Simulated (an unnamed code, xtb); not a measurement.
## Ligand exchange: Cl2 + SiH3(SiH3) → 2 SiH3Cl

Species: Cl2 (chlorine), singlet; SiH3(SiH3) (disilane), singlet; SiH3Cl (chlorosilane) `[SiH3]Cl`, singlet. The partners trade Cl for SiH3: Cl–Cl and Si–SiH3 bonds give way to Cl–SiH3 and Si–Cl.

Shapes, held fixed at every level: PBE0-D4/def2-TZVP. Programs: unnamed code, xtb 6.7.1. The zero-point and thermal change to 298 K, harmonic and unscaled (PBE0-D4/def2-TZVP), is +3.9 kJ/mol.

```tsv
level	kind	ΔH(298 K) (kJ/mol)	less CCSD(T)/CBS estimate	core time (sum over the molecules)
GFN0-xTB	semi-empirical	-329.0	+22.1	–
HF/def2-TZVPP	Hartree–Fock	-384.7	-33.6	–
PBE-D4/def2-TZVPP	GGA	-316.0	+35.1	6.8 s
r2SCAN-D4/def2-TZVPP	meta-GGA	-347.8	+3.3	14 s
B3LYP-D4/def2-TZVPP	global hybrid	-337.9	+13.2	8.6 s
r2SCAN0-D4/def2-TZVPP	global hybrid	-357.1	-6.0	12 s
CCSD(T)/def2-SVP	coupled cluster or CI	-350.9	+0.2	4.2 s
CCSD(T)/def2-TZVPP	coupled cluster or CI	-351.0	+0.1	22 s
CCSD(T)/CBS estimate	coupled cluster or CI	-351.1	0.0	1.7 min
```

The highest level, CCSD(T)/CBS estimate, gives ΔH(298 K) = -351.1 kJ/mol; the levels span -384.7 to -316.0. The column of differences is taken from that level and isn't an error. No measured value is set beside it here. The CBS estimate extrapolates MP2 from def2-TZVPP and def2-QZVPP and adds CCSD(T) − MP2 in the triple-zeta set, cores frozen. Core time is wall time times threads, on shared x86 and Arm servers, and rough.

Timing: for example, PBE0-D4/def2-TZVP vibrational analysis in the unnamed code (3 runs, 2 to 8 atoms), 4.2 to 20 s each on 2 threads. Some hosts were shared, and the unnamed code was a development build.
